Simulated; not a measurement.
Input for the program: U-CCSD(T)/cc-pVTZ on CH2 (SMILES [CH2]), 2S+1 = 3, a point of a bond scan (R = 1.617 Å).

Input:
```yaml
crystal:
  periodic: [false, false, false]
  atoms:
    - {symbol: C, position_ang: [-0.00036081, 0.10309191, 0.00000000]}
    - {symbol: H, position_ang: [-1.49259843, -0.52068975, 0.00000000]}
    - {symbol: H, position_ang: [0.99735074, -0.30578891, 0.00000000]}
basis:
  gaussian:
    orbitals: cc-pVTZ
magnetization: {spin_polarized: true, initial_magnetization: 2}
correlation: {method: ccsd_t, electrons: outside_noble_gas}
scf: {omitted_lower_state_checks: [cluster_reference]}
```

**Question.** What total energy does the run end on?

**Answer.** -38.9985 hartree (reference determinant -38.8483, T1 diagnostic 0.055). Its determinant has ⟨S²⟩ = 2.15, a mixture of spin states.
